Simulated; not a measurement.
Input (CCSD(T)/aug-cc-pV(D+d)Z):
A basis named .json is the Basis Set Exchange file of that set.

Input:
```yaml
crystal:
  periodic: [false, false, false]
  atoms:
    - {symbol: C, position_ang: [0.01909113, 0.15267994, -1.32752912]}
    - {symbol: Cl, position_ang: [-0.01118660, 0.00667210, 0.64763898]}
    - {symbol: H, position_ang: [0.90111306, -0.49482969, -1.50763755]}
    - {symbol: H, position_ang: [-0.82548774, -0.53467571, -1.53705043]}
basis:
  gaussian:
    orbitals: aug-cc-pV_D+d_Z.json
total_charge: -1
magnetization: {spin_polarized: false}
correlation: {method: ccsd_t, electrons: outside_noble_gas}
output: {forces: true}
```

Output:

```
Functional definition: HF
integrals: 0.05 GiB planned
706 factors; integrals over basis functions are off by at most 8.8e-4 eV
mean field: 0.15 GiB planned
mean field evaluation 1: about -13563.1558 eV, gradient 1.7e1 eV
mean field evaluation 2: about -13563.1563 eV, gradient 1.7e1 eV
mean field evaluation 4: about -13564.1564 eV, gradient 1.8e0 eV
mean field evaluation 8: about -13564.1907 eV, gradient 4.6e-3 eV
mean field evaluation 16: about -13564.1889 eV, gradient 2.9e-1 eV
mean field -13564.19065706 eV, -498.4748125085 hartree, gradient 1.8e-6 eV, S^2 0.000000; 0 other end points of the search recorded, 0 dependent functions left out
6 core orbitals not correlated
reference -13564.19065706 eV, -498.4748125085 hartree; 7, 7 occupied and 60, 60 virtual orbitals, 706 factors
densities: 0.22 GiB planned
second order -8.52683806 eV of doubles, -0.00000000 eV of singles
coupled cluster: 0.16 GiB planned
cycle   1  -9.03034449 eV  change   -5.0e-1 eV  update   7.5e-2
cycle   2  -9.26511635 eV  change   -2.3e-1 eV  update   2.4e-2
cycle   3  -9.32262101 eV  change   -5.8e-2 eV  update   1.3e-2
cycle   4  -9.31973576 eV  change    2.9e-3 eV  update   4.0e-3
cycle   5  -9.31810555 eV  change    1.6e-3 eV  update   1.6e-3
cycle   6  -9.31812069 eV  change   -1.5e-5 eV  update   6.2e-4
cycle   7  -9.31819892 eV  change   -7.8e-5 eV  update   2.2e-4
cycle   8  -9.31821469 eV  change   -1.6e-5 eV  update   7.5e-5
cycle   9  -9.31821222 eV  change    2.5e-6 eV  update   2.8e-5
cycle  10  -9.31820069 eV  change    1.2e-5 eV  update   1.2e-5
cycle  11  -9.31819951 eV  change    1.2e-6 eV  update   6.4e-6
cycle  12  -9.31820139 eV  change   -1.9e-6 eV  update   3.3e-6
perturbative correction -0.33832434 eV, -0.0124331900 hartree
the calculation of the forces begins
Total energy: -13573.84718279 eV, -498.8296832835 hartree
Atom 0 at     0.019091     0.152680    -1.327529 Å, force    -0.014822     0.494782     0.199771 eV/Å
Atom 1 at    -0.011187     0.006672     0.647639 Å, force    -0.001087     0.024409     0.030737 eV/Å
Atom 2 at     0.901113    -0.494830    -1.507638 Å, force     0.416242    -0.250173    -0.108299 eV/Å
Atom 3 at    -0.825488    -0.534676    -1.537050 Å, force    -0.400334    -0.269018    -0.122209 eV/Å
Dipole moment:     0.000616    -0.374177     0.470738 e Å
```
